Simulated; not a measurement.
A nudged elastic band was laid between two geometries of FH + H3N + H4Si (11 atoms, charge 0, multiplicity 1).

All numbers below come from UKS B3LYP-D4/6-31G.

* movable images: 5
* climbing image: yes
* spring: 5.0 eV/Å²
* optimiser: quadratic models (default)
* start path: through a guess of the saddle point
* force threshold: 0.05 eV/Å
* iteration limit: 60
* end points: relaxed

Image 0:

```xyz
11
Properties=species:S:1:pos:R:3
Si -0.714 0.860 -1.699
H -0.210 -0.486 -1.251
H -1.083 0.705 -3.154
H 0.370 1.881 -1.591
H -1.942 1.233 -0.936
H 0.318 0.288 1.406
F 0.008 1.230 1.218
H 0.594 -1.553 0.563
N 0.753 -1.206 1.505
H 1.736 -1.262 1.759
H 0.169 -1.689 2.181
```

Image 6:

```xyz
11
Properties=species:S:1:pos:R:3
Si -0.724 1.211 -0.682
H 0.971 -2.169 -1.622
H -1.499 -0.054 -0.855
H 0.701 1.113 -1.117
H -1.392 2.285 -1.503
H 0.109 0.207 1.818
F -0.857 1.819 0.922
H 0.774 -1.692 -1.085
N 0.464 -0.588 1.304
H 1.471 -0.676 1.318
H -0.017 -1.456 1.500
```

Problem. What changes between the two ends?

Solution. Bonds broken: Si1–H2, H6–F7, H8–N9. Bonds formed: Si1–F7, H2–H8, H6–N9. FH + H3N + H4Si becomes FH3Si + H2 + H3N.

Problem. What energy profile does the band end with?

Solution. It converged. The highest image is number 2 of 0 to 6, 100.2 kJ/mol above the first end and 122.5 kJ/mol above the last; the last end lies 22.3 kJ/mol below the first. A vibrational analysis at the climbing image gives one clearly imaginary mode, 517i cm⁻¹: a first-order saddle point. The orbitals stay closed-shell, which can raise the energy where a bond breaks towards radicals; this wasn't checked here. Limits of this set-up: no polarisation functions.

| image | path coordinate (Å) | energy (kJ/mol) | Si1–H2 (Å) | H6–F7 (Å) | H8–N9 (Å) |
| --- | --- | --- | --- | --- | --- |
| 0 | 0.00 | 0.0 | 1.51 | 1.01 | 1.02 |
| 1 | 1.44 | 17.3 | 1.50 | 1.02 | 1.02 |
| 2 | 2.89 | 100.2 | 1.74 | 1.55 | 1.13 |
| 3 | 3.91 | 9.2 | 2.53 | 1.87 | 1.90 |
| 4 | 4.94 | -12.6 | 3.26 | 2.00 | 2.32 |
| 5 | 5.96 | -18.4 | 3.65 | 2.02 | 2.45 |
| 6 | 6.98 | -22.3 | 3.90 | 2.08 | 2.65 |

Problem. What is the geometry of the highest image?

Solution. 
```xyz
11
Properties=species:S:1:pos:R:3
Si -0.611 0.935 -1.181
H 0.408 -0.440 -0.861
H -1.417 0.052 -2.117
H 0.567 1.580 -1.887
H -1.551 2.131 -1.054
H 0.036 -0.229 1.455
F -0.736 0.854 0.669
H 0.722 -0.968 0.215
N 0.692 -1.061 1.345
H 1.608 -0.911 1.767
H 0.283 -1.943 1.649
```

Problem. What are the harmonic wavenumbers there?

Solution. 517i, 130, 189, 300, 303, 416, 460, 549, 693, 837, 919, 938, 1035, 1087, 1244, 1382, 1577, 1677, 1693, 1732, 2000, 2043, 2077, 2095, 2865, 3509, 3608 cm⁻¹.

The run took 2.5 min on 1 thread of AMD EPYC 9R45 96-Core Processor (Zen 5) (shared host), peak memory 0.16 GiB.
